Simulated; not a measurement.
Input (PBE0/def2-TZVPD):

Input:
```yaml
crystal:
  periodic: [false, false, false]
  atoms:
    - {symbol: O, position_ang: [-0.00000000, -0.00000000, -0.10852476]}
    - {symbol: H, position_ang: [0.00000000, 0.00000000, 0.86819804]}
basis:
  gaussian:
    orbitals: def2-TZVPD
hamiltonian:
  xc: {name: PBE0}
total_charge: 1
```

End of the output:

```
integrals: 0.00 GiB planned
235 factors; their error is unknown
mean field: 0.07 GiB planned
mean field evaluation 1: about -2040.5303 eV, gradient 4.2e1 eV
mean field evaluation 2: about -2041.3713 eV, gradient 3.4e1 eV
mean field evaluation 4: about -2043.2457 eV, gradient 1.1e-1 eV
mean field evaluation 8: about -2043.2397 eV, gradient 2.0e-2 eV
mean field -2043.23971755 eV, -75.0876746624 hartree, gradient 6.7e-5 eV, S^2 0.000000; 0 other end points of the search recorded, 0 dependent functions left out
reference -2043.23972641 eV, -75.0876749881 hartree; 4, 4 occupied and 45, 45 virtual orbitals, 235 factors
Total energy: -2043.23972641 eV, -75.0876749881 hartree
```

This state (charge 1, singlet) is run at the relaxed geometry of the species with charge 0 and multiplicity 2. It is a restricted closed-shell solution with one π orbital doubly occupied and the other empty, which breaks the cylindrical symmetry. It is not the ground state of OH⁺, which is a triplet (³Σ⁻).
